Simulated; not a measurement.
# Energy profile

The step: C₂H₄O (CC=O) + NH₃ → C₂H₄O (C=CO) + NH₃; bonds formed: H1–N7, O5–H6; bonds broken: H1–C2, H6–N7 (atoms numbered as in the saddle structure below).

```xyz
11
angstrom
H -0.2446 -0.2639 -0.7148
C 0.8007 -0.9760 0.2716
C 1.0187 0.2704 0.8702
H 2.0540 0.6618 0.8328
O 0.1286 1.0359 1.3131
H -1.0247 0.8759 0.1322
N -1.1872 0.4452 -0.8249
H -0.0343 -1.5746 0.6343
H 1.6637 -1.5378 -0.0663
H -1.1217 1.1350 -1.5621
H -2.0533 -0.0721 -0.8860
```

Electronic energies by CCSD(T) at an estimated basis limit (MP2 extrapolated from triple and quadruple zeta, plus CCSD(T) − MP2 in triple zeta), on PBE0-D4/def2-TZVP structures; C2H7NO, closed shell; no counterpoise correction. Computed with an electronic-structure code (basis: def2-TZVPP and def2-QZVPP); correlated methods freeze the cores. Extrapolation: Hartree–Fock as exp(−7.88 √X), correlation as X^−2.97.

Q: Give the profile in eV, counted from the separated reactants. (Judge from chemistry; the value comes from the calculation.)

A: By the calculation:
| point | eV |
| --- | --- |
| separated: C2H4O (linked as [CH3][CH][O]; H1, C2, C3, H4, O5, H8, H9; singlet) + NH3 (H6, N7, H10, H11; singlet) | 0.000 |
| start structure | -0.153 |
| saddle | 1.349 |
| end structure | 0.024 |
| separated: NH3 (H1, N7, H10, H11; singlet) + C2H4O (linked as [CH2][CH][OH]; C2, C3, H4, O5, H6, H8, H9; singlet) | 0.385 |

No T1 diagnostic of these runs exceeds 0.016.

For scale, one of the runs: CCSD(T)/def2-TZVPP, 222 basis functions, launched by `dft run in.yaml --threads 4 --pin off --events-out ev --progress --plain --max-ram 9574MiB`. The run took 70 s on 4 CPU threads of an Arm Neoverse V2 (shared host), with 3.7 GiB of host memory at its peak.
